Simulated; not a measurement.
Input file:

```yaml
crystal:
  periodic: [false, false, false]
  atoms:
    - {symbol: N, position_ang: [0.000000, 0.000000, 0.000000]}
    - {symbol: O, position_ang: [0.000000, 0.000000, 1.053700]}
basis:
  gaussian: {orbitals: 6-31G}
total_charge: 1
magnetization: {spin_polarized: true, initial_magnetization: 6}
correlation: {method: ccsd_t, electrons: all}
accuracy: high
```

```sh
$ dft run in.yaml --threads 1 --pin off --events-out ev --progress --plain --max-ram 2393MiB
```

(1) How does this run end?

Results:

(1) Converged. The settings were drawn as a stress test.
```
351 factors; integrals over basis functions are off by at most 3.5e-9 eV
mean field evaluation 1: about -3472.3045 eV, gradient 1.1e1 eV
mean field evaluation 2: about -3472.3899 eV, gradient 1.1e1 eV
mean field evaluation 4: about -3474.2434 eV, gradient 2.8e0 eV
mean field evaluation 8: about -3474.4019 eV, gradient 5.5e-4 eV
mean field evaluation 16: about -3472.3045 eV, gradient 1.1e1 eV
mean field evaluation 32: about -3471.2634 eV, gradient 2.9e-3 eV
mean field -3474.40192445 eV, -127.6819156893 hartree, gradient 2.9e-8 eV, S^2 12.003476; 1 other end points of the search recorded, 0 dependent functions left out
determinant -3474.40192445 eV, -127.6819156893 hartree, with singles and doubles -3476.50910875 eV, -127.7593532840 hartree
determinant -3471.26342182 eV, -127.5665778449 hartree, with singles and doubles -3473.61078733 eV, -127.6528419363 hartree
reference -3474.40192445 eV, -127.6819156893 hartree; 10, 4 occupied and 8, 14 virtual orbitals, 351 factors
second order -1.71565553 eV of doubles, -0.00000000 eV of singles
cycle   1  -2.10712350 eV  change    6.1e-5 eV  update   2.0e-4
cycle   2  -2.10706744 eV  change    5.6e-5 eV  update   1.2e-4
cycle   3  -2.10706717 eV  change    2.8e-7 eV  update   2.5e-5
cycle   4  -2.10707557 eV  change   -8.4e-6 eV  update   1.0e-5
cycle   5  -2.10708941 eV  change   -1.4e-5 eV  update   3.6e-6
cycle   6  -2.10709291 eV  change   -3.5e-6 eV  update   7.9e-7
cycle   7  -2.10709267 eV  change    2.4e-7 eV  update   2.1e-7
cycle   8  -2.10709244 eV  change    2.3e-7 eV  update   7.0e-8
cycle   9  -2.10709244 eV  change    2.2e-9 eV  update   2.7e-8
cycle  10  -2.10709245 eV  change   -1.8e-8 eV  update   1.2e-8
cycle  11  -2.10709239 eV  change    6.7e-8 eV  update   3.2e-8
cycle  12  -2.10709236 eV  change    2.8e-8 eV  update   1.4e-8
cycle  13  -2.10709236 eV  change    2.6e-9 eV  update   4.8e-9
cycle  14  -2.10709235 eV  change    1.8e-9 eV  update   2.0e-9
cycle  15  -2.10709235 eV  change   2.4e-10 eV  update  7.0e-10
perturbative correction -0.02176804 eV, -0.0007999608 hartree
Total energy: -3476.53078485 eV, -127.7601498659 hartree
```

Time and hardware: the CCSD(T)/6-31G run behind this (2 atoms in its input) took 0.42 s of wall time on one thread of Arm Neoverse V2. The host was shared, so the time is rough. The program was a development build.
